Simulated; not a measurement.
# C4H6O: rigid torsion scan in Python

The task is a rigid torsion scan, for C4H6O. SMILES: C=CC(=C)O.

Program: an electronic-structure code, driven from Python. Level of theory: PBE+D4/6-31G*. These are calculated values, not measurements.

## (1) The structure

Bond lengths: C1–C2 1.299 Å, C2–C3 1.430 Å, C3–C4 1.424 Å, C3–O5 1.385 Å, C1–H6 1.097 Å, C1–H7 1.105 Å, C2–H8 1.083 Å, C4–H9 1.135 Å, C4–H10 1.011 Å, O5–H11 0.960 Å. Angles: C1–C2–C3 125.8°, C1–C2–H8 119.9°, C3–C2–H8 114.3°, C2–C1–H6 121.8°, C2–C1–H7 122.9°, H6–C1–H7 114.2°, C2–C3–C4 123.8°, C2–C3–O5 120.0°, C4–C3–O5 115.9°, C3–C4–H9 117.3°, C3–C4–H10 121.8°, H9–C4–H10 120.7°, C3–O5–H11 105.0°.

The script holds or builds the structure itself.

## (2) The code

The input, c4h6o.py:

```python
"""Rigid torsion scan of C4H6O."""

import dft
from ase import Atoms

atoms = Atoms(["C", "C", "C", "C", "O", "H", "H", "H", "H", "H", "H"], positions=[
    (-1.6703, -0.6476, -0.1603),
    (-0.5758, -0.3254, 0.4615),
    (0.5858, 0.2561, -0.137),
    (1.6743, 0.7954, 0.6061),
    (0.7619, 0.1953, -1.5093),
    (-2.5561, -1.0056, 0.3779),
    (-1.856, -0.3949, -1.2199),
    (-0.4883, -0.4985, 1.5273),
    (1.5565, 0.8556, 1.7333),
    (2.4858, 1.1912, 0.1502),
    (0.1474, -0.4786, -1.8091),
])

# start the scan from a relaxed geometry
first = dft.Crystal.molecule_from_ase(atoms).calculation()
first = first.basis(gaussian="6-31G*")
first = first.functional("pbe", dispersion="d4")
first = first.relax(force_tolerance=0.02, max_steps=80)
atoms.positions = first.run(threads=1).report["positions_ang"]

start = atoms.get_dihedral(1, 2, 4, 10)
energies = {}
for turn in range(0, 360, 30):
    turned = atoms.copy()
    turned.set_dihedral(1, 2, 4, 10, start + turn, indices=[4, 10])
    calculation = (
        dft.Crystal.molecule_from_ase(turned).calculation()
        .basis(gaussian="6-31G*")
        .functional("pbe", dispersion="d4")
    )
    energies[round((start + turn) % 360)] = calculation.run(threads=1).report["free_energy_ev"]
floor = min(energies.values())
print("dihedral C1-C2-O4-H10 (deg)   E - E(min) (kcal/mol)")
for angle, e in sorted(energies.items()):
    print(f"{angle:8d} {23.060548 * (e - floor):14.3f}  " + "#" * int(30 * (e - floor) / max(max(energies.values()) - floor, 1e-9)))
```

## (3) Running it

On the command line:

```sh
python c4h6o.py
```

The log of the run:

```text
dihedral C1-C2-O4-H10 (deg)   E - E(min) (kcal/mol)
       8          1.111  ######
      38          2.606  ###############
      68          4.485  ##########################
      98          5.037  ##############################
     128          3.118  ##################
     158          0.819  ####
     188          0.662  ###
     218          2.792  ################
     248          4.815  ############################
     278          4.188  ########################
     308          1.489  ########
     338          0.000
```

Run time: 54 s. Hardware: 1 thread of Arm Neoverse V1, shared host; peak memory 0.24 GiB.

## (4) Path of the relaxation of run 0

Step by step:

```
step  energy from step 1 (eV)  largest force component (eV/Å)
   1                   0.0000                          5.5657
   2                  -0.3668                          1.5518
   3                  -0.4317                          0.5032
   4                  -0.4445                          0.3513
   5                  -0.4483                          0.1298
   6                  -0.4486                          0.0345
   7                  -0.4487                          0.0084
```

Step 1 is the start.

Before: Bond lengths: C1–C2 1.299 Å, C2–C3 1.430 Å, C3–C4 1.424 Å, C3–O5 1.385 Å, C1–H6 1.097 Å, C1–H7 1.105 Å, C2–H8 1.083 Å, C4–H9 1.135 Å, C4–H10 1.011 Å, O5–H11 0.960 Å. Angles: C1–C2–C3 125.8°, C1–C2–H8 119.9°, C3–C2–H8 114.3°, C2–C1–H6 121.8°, C2–C1–H7 122.9°, H6–C1–H7 114.2°, C2–C3–C4 123.8°, C2–C3–O5 120.0°, C4–C3–O5 115.9°, C3–C4–H9 117.3°, C3–C4–H10 121.8°, H9–C4–H10 120.7°, C3–O5–H11 105.0°.

After: Bond lengths: C1–C2 1.350 Å, C2–C3 1.465 Å, C3–C4 1.354 Å, C3–O5 1.376 Å, C1–H6 1.093 Å, C1–H7 1.097 Å, C2–H8 1.096 Å, C4–H9 1.091 Å, C4–H10 1.092 Å, O5–H11 0.980 Å. Angles: C1–C2–C3 125.2°, C1–C2–H8 119.6°, C3–C2–H8 115.2°, C2–C1–H6 121.4°, C2–C1–H7 122.7°, H6–C1–H7 115.8°, C2–C3–C4 122.4°, C2–C3–O5 118.2°, C4–C3–O5 119.4°, C3–C4–H9 120.3°, C3–C4–H10 121.1°, H9–C4–H10 118.6°, C3–O5–H11 107.3°.

Run 0 is this relaxation; the runs after it count from 1.

## (5) What each run gave

One row for each of the 12 runs:

| run | turn (°) | energy from run 1 (eV) | SCF cycles | CPU time (s) |
| --- | --- | --- | --- | --- |
| 1 | 0 | 0.0000 | 17 | 2.2 |
| 2 | 30 | 0.0482 | 18 | 2.4 |
| 3 | 60 | 0.1130 | 17 | 2.2 |
| 4 | 90 | 0.1945 | 18 | 2.4 |
| 5 | 120 | 0.2184 | 18 | 2.4 |
| 6 | 150 | 0.1352 | 18 | 2.4 |
| 7 | 180 | 0.0355 | 18 | 2.4 |
| 8 | 210 | 0.0287 | 18 | 2.4 |
| 9 | 240 | 0.1211 | 18 | 2.4 |
| 10 | 270 | 0.2088 | 18 | 2.4 |
| 11 | 300 | 0.1816 | 18 | 2.4 |
| 12 | 330 | 0.0646 | 18 | 2.4 |

## (6) Outcome

```
              quantity     value
         runs compared        12
       range of energy  0.218 eV
lowest point, turn (°)         0
```

In words: The lowest point lies at a turn of 0°, the highest 0.218 eV (21.1 kJ/mol) above it at 120°. The grid can miss the true lowest and highest points, and the rest of the molecule is held rigid. Run 0: The relaxation took 6 moves; the largest shift is 0.093 Å, of atom 8 (H). The scan is rigid and the energies are electronic, in a modest basis. With rigid groups the curve can differ much from the relaxed path, the start wasn't checked as a minimum of this torsion, and equivalent turns needn't return to the same energy.
